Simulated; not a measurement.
Pulling on the C1–N2 bond in CN (multiplicity 2 held). Energies count from the point at 1.162 Å.


R- and RO- levels are restricted; in cc, def2 and unpolarised 6-31G sets they are followed outwards from rest. U- levels take the lowest unrestricted solution at each point, which mixes spins at long bonds. Levels need not reach the same state.

Frozen-core correlation.

Programs: an electronic-structure code (Gaussian basis) for Hartree–Fock, density functionals and correlated methods.

Energies in kcal/mol.

| R (Å) | U-HF/cc-pVDZ | RO-MP2/cc-pVDZ | U-MP2/cc-pVDZ | RO-SCS-MP2/cc-pVDZ | U-SCS-MP2/cc-pVDZ |
|---|---|---|---|---|---|
| 0.930 | 122.8 | 149.9 | 133.2 | 148.4 | 130.8 |
| 1.046 | 21.7 | 35.2 | 21.3 | 34.3 | 19.8 |
| 1.162 | 0.0 | 0.0 | 0.0 | 0.0 | 0.0 |
| 1.278 | 10.2 | 0.6 | 24.9 | 2.0 | 26.1 |
| 1.395 | 30.0 | 14.4 | 56.6 | 17.4 | 58.0 |
| 1.569 | 57.6 | 61.8 | 86.9 | 65.0 | 82.2 |
| 1.743 | 79.5 | 99.4 | 117.8 | 103.7 | 113.0 |
| 2.034 | 88.8 | 210.4 | 147.6 | 208.4 | 143.5 |
| 2.324 | 87.5 | 260.5 | 149.0 | 255.1 | 144.2 |
| 2.673 | 85.7 | 282.0 | 148.4 | 275.7 | 143.2 |
| 3.138 | 84.9 | 286.3 | 148.3 | 280.3 | 142.9 |
| 3.719 | 84.9 | 273.1 | 148.5 | 268.2 | 143.1 |
| 4.649 | 84.9 | 235.1 | 148.6 | 232.5 | 143.2 |

Doubts at one or more of the structures used: a spin-contaminated determinant (U-HF/cc-pVDZ, U-MP2/cc-pVDZ, U-SCS-MP2/cc-pVDZ); a restricted determinant that unrestricted orbitals would lower (RO-MP2/cc-pVDZ, RO-SCS-MP2/cc-pVDZ).

The program is a first-principles code.
